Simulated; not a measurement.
in.yaml

```yaml
crystal:
  periodic: [false, false, false]
  atoms:
    - {symbol: Si, position_ang: [0.000112, 0.007194, -0.007240]}
    - {symbol: H, position_ang: [-0.011054, 1.098051, 1.076541]}
    - {symbol: H, position_ang: [-0.020294, -1.305879, 1.314195]}
    - {symbol: H, position_ang: [0.016955, 1.091026, -1.097974]}
    - {symbol: H, position_ang: [0.011278, -1.083663, -1.091021]}
basis:
  gaussian: {orbitals: 6-31G}
total_charge: 1
magnetization: {spin_polarized: false, initial_magnetization: 1}
correlation: {method: fic_nevpt4_sd, electrons: outside_noble_gas, active_space: {window: {electrons: 3, orbitals: 3}}}
scf: {lower_state_search: off}
```

```sh
$ dft run in.yaml --threads 1 --pin off --events-out ev --progress --plain --max-ram 2393MiB
```

Q: Roughly how long does this take on 1 thread of Intel Xeon 6975P-C, shared host, and how much host memory?

A: 0.3 s wall and 0.08 GiB.

```
these checks for a lower state are left out or cut short: stability, starts, cluster_reference, orbital_swaps, neighbouring_geometries, increment
268 factors; integrals over basis functions are off by at most 2.1e-4 eV
mean field evaluation 1: about -7910.1923 eV, gradient 6.3e0 eV
mean field evaluation 2: about -7910.1925 eV, gradient 6.3e0 eV
mean field evaluation 4: about -7910.4997 eV, gradient 8.9e-1 eV
mean field evaluation 8: about -7910.5928 eV, gradient 2.3e-2 eV
mean field -7910.59261150 eV, -290.7089164803 hartree, gradient 8.6e-7 eV, S^2 0.750000; 0 other end points of the search recorded, 0 dependent functions left out
reference -7910.59261150 eV, -290.7089164803 hartree; 9, 8 occupied and 12, 13 virtual orbitals, 268 factors
state -7911.18943098 eV, -290.7308491915 hartree
state -7911.18943098 eV, -290.7308491915 hartree; corrected -7913.01135244 eV, -290.7978035705 hartree
Total energy: -7913.01135244 eV, -290.7978035705 hartree
Checks for a lower state left out: stability, starts, cluster_reference, orbital_swaps, neighbouring_geometries, increment
```
